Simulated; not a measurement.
# C2H7Al: molecular dynamics, part 2 of 2

Purpose: to follow the molecule's vibrations and see whether its bonds hold. The start is relaxed first. Runs: 250 steps of 0.5 fs at constant energy, with velocities drawn for 100 K; 40 steps of 2.5 fs under a Langevin thermostat at 300 K.

RKS revPBE-D4/def2-SVP. The steps go on from the part before.

### Step 9. The trajectory

The trajectory, every 3 steps (energies from step 0):

| time (fs) | T (K) | potential energy change (meV/atom) |
| --- | --- | --- |
| 0.0 | 270 | 0.0 |
| 7.5 | 211 | 20.6 |
| 15.0 | 228 | 13.2 |
| 22.5 | 206 | 26.3 |
| 30.0 | 283 | 13.3 |
| 37.5 | 237 | 31.3 |
| 45.0 | 451 | 28.5 |
| 52.5 | 278 | 84.9 |
| 60.0 | 519 | 66.3 |
| 67.5 | 1131 | 108.4 |
| 75.0 | 1129 | 109.8 |
| 82.5 | 4426 | 266.7 |
| 90.0 | 1977 | 594.2 |
| 97.5 | 1711 | 699.3 |
| 100.0 | 2503 | 701.5 |

time (fs), T (K) and a bar:
```
      0.0        270 #
      5.0        239 #
      7.5        211 #
     12.5        229 #
     17.5        130 
     22.5        206 #
     25.0        278 #
     30.0        283 #
     35.0        333 #
     40.0        340 #
     42.5        273 #
     47.5        305 #
     52.5        278 #
     57.5        254 #
     60.0        519 ###
     65.0        486 ##
     70.0        421 ##
     75.0       1129 #######
     77.5        895 #####
     82.5       4426 ##############################
     87.5       2160 ##############
     92.5       1737 ###########
     95.0       1924 #############
    100.0       2503 #################
```

Bonds that form or break, judged by distance (formed within 1.15 times the sum of covalent radii and held on average over 10 fs, broken when stretched by half; pairs already stretched at the start don't count as bonds):

```csv
time (fs),bond,event
82.5,C2–H4,breaks
```

### Step 10. Snapshots as a file

Positions (Å) and forces (eV/Å):

```xyz
10
time_fs=12.5 T=229 dE=0.1797
Al    0.010   -0.050   -0.013   -0.294    0.510   -0.245
C     0.064    0.055    1.967   -1.180    2.274   -0.699
H    -0.892   -0.325    2.329   -0.721   -0.065    0.305
H     0.773   -0.627    2.298    2.118   -1.822    0.994
H     0.273    1.032    2.520   -0.207   -0.680   -0.699
H     1.350   -0.319   -0.884   -0.114   -0.034    0.112
C    -1.766    0.064   -0.949    0.591   -0.599   -1.244
H    -2.108   -1.017   -1.009   -0.041    0.530    0.130
H    -2.535    0.644   -0.413   -0.199    0.074    0.099
H    -1.734    0.390   -2.057    0.046   -0.188    1.247
10
time_fs=25.0 T=278 dE=0.1437
Al   -0.012   -0.028   -0.042   -0.052    0.174    0.369
C     0.136    0.106    1.994    0.914   -1.420   -0.255
H    -0.864   -0.050    2.421   -0.464   -0.095    0.147
H     0.777   -0.808    2.357   -0.758    1.272   -0.450
H     0.536    1.005    2.511    0.180    0.036   -0.297
H     1.262   -0.436   -0.969   -0.093    0.091    0.200
C    -1.797    0.058   -0.955   -0.210    0.295    1.092
H    -2.111   -1.016   -1.017    0.037    0.167   -0.497
H    -2.581    0.505   -0.260    0.559   -0.073   -0.607
H    -1.807    0.584   -1.945   -0.113   -0.447    0.298
10
time_fs=37.5 T=237 dE=0.3130
Al   -0.039    0.016   -0.058    0.253   -0.600    0.941
C     0.204    0.129    1.960    0.482   -2.281    0.006
H    -0.750    0.271    2.547    0.558   -0.273   -0.241
H     0.822   -0.889    2.342   -1.526    2.387   -0.785
H     0.855    0.984    2.166    0.468    0.390    0.329
H     1.237   -0.459   -0.900    0.126    0.144   -0.113
C    -1.790    0.071   -0.898   -0.790    0.187    0.170
H    -2.108   -0.923   -1.297   -0.046   -0.117    0.555
H    -2.577    0.517   -0.219    0.277   -0.525   -0.362
H    -1.843    0.642   -1.828    0.199    0.687   -0.499
10
time_fs=50.0 T=487 dE=0.1918
Al   -0.053    0.053   -0.020   -0.398   -0.180   -0.856
C     0.279    0.172    1.849    0.719   -0.557    2.957
H    -0.548    0.508    2.604    1.101   -0.381   -1.133
H     0.723   -0.834    2.301   -0.803    1.387   -0.805
H     1.184    0.859    1.980   -0.731   -0.279    0.014
H     1.237   -0.237   -0.928    0.046    0.028   -0.095
C    -1.828    0.136   -0.895    0.582    0.062    0.300
H    -2.007   -0.890   -1.259   -0.020   -0.165   -0.597
H    -2.673    0.327   -0.230   -0.341    0.346    0.425
H    -1.827    0.885   -1.714   -0.153   -0.262   -0.211
10
time_fs=62.5 T=509 dE=0.3019
Al   -0.067    0.088   -0.009   -0.214    0.775   -1.451
C     0.389    0.250    1.841    1.631    2.825   -0.543
H    -0.339    0.714    2.499   -0.459    0.261    0.538
H     0.523   -0.753    2.094    0.482   -2.566    1.155
H     1.432    0.781    1.950   -1.541   -0.793   -0.089
H     1.216   -0.013   -1.022   -0.267   -0.176    0.119
C    -1.879    0.175   -0.866    1.372   -0.092   -1.369
H    -1.921   -0.748   -1.503   -0.376   -0.133    0.468
H    -2.733    0.295   -0.224   -0.954   -0.202    0.668
H    -1.983    0.936   -1.690    0.326    0.103    0.504
10
time_fs=75.0 T=1129 dE=1.0983
Al   -0.077    0.150   -0.060    0.294    0.029    0.798
C     0.495    0.351    1.874   -0.294   -4.524   -0.832
H    -0.157    0.802    2.588   -1.000    0.512    1.004
H     0.483   -1.075    2.251   -0.137    3.580   -0.970
H     1.524    0.566    2.122    0.967    0.340   -0.009
H     1.103   -0.005   -1.123    0.122   -0.057   -0.095
C    -1.899    0.183   -0.827   -0.618   -0.596    0.854
H    -2.147   -0.722   -1.435    0.464    0.389   -0.422
H    -2.789    0.185   -0.137    0.529    0.469    0.004
H    -1.888    1.120   -1.423   -0.326   -0.141   -0.334
10
time_fs=87.5 T=2160 dE=5.5154
Al   -0.072    0.218   -0.083   -0.115   -0.647    0.709
C     0.605    0.492    1.821   -5.925   -0.268   -1.632
H     0.039    0.939    2.658   -0.142   -0.145    0.031
H    -0.074   -2.355    2.948    0.225    0.932   -0.474
H     1.577    0.486    1.994    5.575   -0.304    1.109
H     1.014   -0.104   -1.199    0.279    0.096   -0.020
C    -1.940    0.212   -0.730   -0.184    0.903    0.826
H    -2.122   -0.463   -1.587   -0.256   -0.587    0.439
H    -2.747    0.313    0.074    0.532   -0.601   -0.923
H    -1.995    1.174   -1.273    0.011    0.622   -0.064
10
time_fs=100.0 T=2503 dE=7.0146
Al   -0.063    0.252   -0.080    0.354   -0.180   -0.580
C     0.640    0.709    1.662    3.860   -1.735    1.017
H     0.214    1.154    2.570   -0.067    0.222    0.294
H    -0.490   -4.427    3.550    0.008    0.055   -0.031
H     1.959    0.197    1.997   -3.771    1.521   -0.938
H     1.090   -0.128   -1.198   -0.407    0.128    0.357
C    -1.954    0.312   -0.618   -0.288   -0.727    0.126
H    -2.077   -0.505   -1.366    0.228    0.483   -0.594
H    -2.776   -0.004    0.060    0.221    0.523    0.544
H    -2.180    1.323   -1.033   -0.138   -0.291   -0.195
```

On run 2: The run blows up, reaching 4426 K, so it describes no real motion.

### Step 11. Results

This closing draws on all 2 parts.

| quantity | value |
| --- | --- |
| relaxation of the start | 3 moves, 0.051 eV lower |
| run 1: length | 250 steps of 0.5 fs |
| run 1: temperature, first and last step | 100 and 43 K |
| run 1: temperature, second half | mean 52 K, from 23 to 78 K |
| run 1: potential energy, second half | +5 meV/atom from this run's first step |
| run 1: largest change of the total energy | 0.03 meV/atom |
| run 1: bonds formed or broken | 0 |
| run 2: length | 40 steps of 2.5 fs |
| run 2: temperature, first and last step | 270 and 2503 K |
| run 2: temperature, second half | mean 1325 K, from 254 to 4426 K |
| run 2: potential energy, second half | +279 meV/atom from this run's first step |
| run 2: bonds formed or broken | 1 |

Mean temperatures of the second halves: 52 K, none that means anything (unstable run). Bonds changed in run 2 (an artefact of the unstable or too long step). Averages from a run of 100 fs with 10 atoms are rough. The nuclei move classically, without zero-point motion, which matters most for hydrogen.

Wall time of the runs with 10 atoms in the input: revPBE-D4/def2-SVP relaxation, 5.3 s; revPBE-D4/def2-SVP dynamics (2 runs), 47 s to 4.2 min each. They ran on 2 threads of Arm Neoverse V1. Launch command: `dft run input.yaml --threads 2 --pin off --max-ram 3072MiB --backend cpu --events-out ev --progress --plain --runs-dir out`. The times give a sense of scale, and aren't a controlled comparison. The hosts were shared, so the times are rough. The program was a development build.
